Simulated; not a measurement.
Input:

Input:
```yaml
crystal:
  periodic: [false, false, false]
  atoms:
    - {symbol: S, position_ang: [-0.00339682, -0.00829351, 1.17788329]}
    - {symbol: C, position_ang: [0.00170050, 1.27084117, -0.10510870]}
    - {symbol: C, position_ang: [-0.00115788, -1.20666460, -0.05900771]}
    - {symbol: C, position_ang: [0.00485736, 0.80468746, -1.38105410]}
    - {symbol: C, position_ang: [0.00306320, -0.63891180, -1.30946501]}
    - {symbol: H, position_ang: [0.00173214, 2.28649150, 0.27241401]}
    - {symbol: H, position_ang: [-0.00306457, -2.25722682, 0.20206005]}
    - {symbol: H, position_ang: [0.00490248, -1.27628193, -2.19279362]}
basis:
  gaussian:
    orbitals: def2-SVP
hamiltonian:
  xc: {name: PBE0}
total_charge: -1
```

Problem. What final total energy does it print?

Solution. -551.79341 Eh (PBE0/def2-SVP). The basis has 89 functions.
